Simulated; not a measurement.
Consider the substitution at a C–C bond: `CCCCNC` + NH₃ → `CNCCN` + ethane.

Program: an electronic-structure code. Geometries: PBE0-D4/def2-TZVP. ΔE: electronic, gas phase. CCSD(T)/CBS adds triple-zeta CCSD(T) − MP2 to the extrapolated MP2 energy (def2 sets, frozen cores). This one scheme is used for every species. Functionals use def2-TZVPP. B3LYP here is the variant with VWN-RPA as its local correlation; programs differ in this. One conformer a species, not always the lowest.

```tsv
level	ΔE (kJ/mol)	difference from CCSD(T)/CBS
r2SCAN-D4	27.6	-5.1
ωB97X-V	27.0	-5.7
PBE	21.2	-11.5
r2SCAN	25.8	-6.9
PBE0	23.1	-9.6
B3LYP	18.9	-13.8
HF/def2-TZVPP	17.9	-14.8
MP2/def2-TZVPP	35.0	2.3
CCSD(T)/def2-TZVPP	31.1	-1.6
HF/CBS(def2)	18.1	-14.6
CCSD(T)/CBS	32.7	0
```

Largest T1 diagnostic among the species: 0.009.

In def2-TZVPP, CCSD(T) changes the Hartree–Fock value by +13.2 kJ/mol (the triples alone add +1.3 kJ/mol) and MP2 changes it by +17.1 kJ/mol. The D4 term adds +7.1 kJ/mol with B3LYP and +4.3 kJ/mol with PBE0; it sums over pairs of atoms, weighted by their polarisabilities, and B3LYP, whose exchange is more repulsive, gets the larger term.

CCSD(T)/CBS has its own doubt, a few kJ/mol and more with outer-core shells, so smaller differences from it don't rank the levels.

Wall-clock times of runs on species here (4 to 19 atoms): PBE0-D4/def2-TZVPP single point (4 runs), 0.46 to 2.8 s each on 2 to 4 threads, plus one NVIDIA H100 GPU for one of the runs; PBE0-D4/def2-TZVP vibrational analysis (3 runs), 7.5 s to 2.6 min each on 2 to 4 threads. They ran on AMD EPYC 7R13 or Arm Neoverse V2 (where recorded). Some hosts and some GPUs were shared with other jobs. The program was a development build.
